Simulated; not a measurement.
Rock-salt YN

These are PBE-D4 (plane waves, PAW) values and carry that method's errors.

Settings: plane-wave cutoff 500 eV, 14×14×14 k mesh, Fermi–Dirac smearing 0.05 eV, scalar-relativistic PAW data made under PBE.

Cell (relaxed at this level):

Space group Fm-3m (No. 225); a = b = c = 4.869 Å, α = β = γ = 90.00°

```tsv
atom	site	symmetry	x	y	z
Y	4a	m-3m	0.0000	0.0000	0.0000
N	4b	m-3m	0.5000	0.5000	0.5000
```
(The calculation used a cell of 2 atoms; values per cell refer to that cell.)

For rock-salt YN, the band gap comes out as 0.17 eV (on the SCF k mesh).

Spin–orbit coupling is not included.

Static lattice: no zero-point or thermal effects.

It cost around 6 core-seconds (rough) of CPU time.
